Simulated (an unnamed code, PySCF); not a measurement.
System: CH6BO2Si, charge 0, multiplicity 2. It need not be the lowest isomer of its formula. SMILES: [CH2][SiH2]B(O)O
Structure (B3LYP-D3(BJ)/def2-TZVP (unnamed code) minimum search):
```xyz
11

C     -2.2527    -0.0813     0.3477
Si    -0.6598    -0.9748     0.0643
B      0.8715     0.3664    -0.1213
O      2.1319    -0.0971    -0.3359
O      0.6826     1.7201    -0.0384
H     -2.8981     0.2423    -0.4620
H     -2.6177     0.1712     1.3375
H     -0.7642    -1.7905    -1.1731
H     -0.3933    -1.8845     1.2083
H      2.7870     0.6104    -0.4100
H     -0.2341     1.9705     0.1143
```
Charge 0, spin multiplicity 2.


Quantity: enthalpy of formation at 298 K (from the atomisation energy, B3LYP-D3(BJ)/def2-TZVP harmonic zero-point and thermal terms from PySCF, and the atoms' enthalpies of formation in the G2/97 table, which holds older values for B and Si; no spin-orbit terms, and no core term in the frozen-core levels), in kcal/mol. Valence correlation only, unless marked. Open shells are spin-unrestricted. No spin-orbit coupling. No relativistic terms. The coupled-cluster limit lacks core correlation, which all-electron functionals hold. CBS(X,Y): correlation extrapolated as X^-3; Hartree-Fock from the larger set.

```json
[
 {"level": "HF/6-31G", "program": "unnamed code", "enthalpy of formation at 298 K (kcal/mol)": "233.1"},
 {"level": "r2SCAN/def2-TZVPD", "program": "unnamed code", "enthalpy of formation at 298 K (kcal/mol)": "-110.0"},
 {"level": "PBE0/def2-SVP", "program": "unnamed code", "enthalpy of formation at 298 K (kcal/mol)": "-104.3"},
 {"level": "r2SCAN0/def2-TZVPD", "program": "unnamed code", "enthalpy of formation at 298 K (kcal/mol)": "-93.2"},
 {"level": "MP2/CBS(cc-pV(T+d)Z,cc-pV(Q+d)Z)", "program": "unnamed code", "enthalpy of formation at 298 K (kcal/mol)": "-122.0"},
 {"level": "CCSD(T)/cc-pVTZ", "program": "unnamed code", "enthalpy of formation at 298 K (kcal/mol)": "-76.5"},
 {"level": "CCSD(T)/CBS(cc-pV(T+d)Z,cc-pV(Q+d)Z)", "program": "unnamed code", "enthalpy of formation at 298 K (kcal/mol)": "-104.2"}
]
```
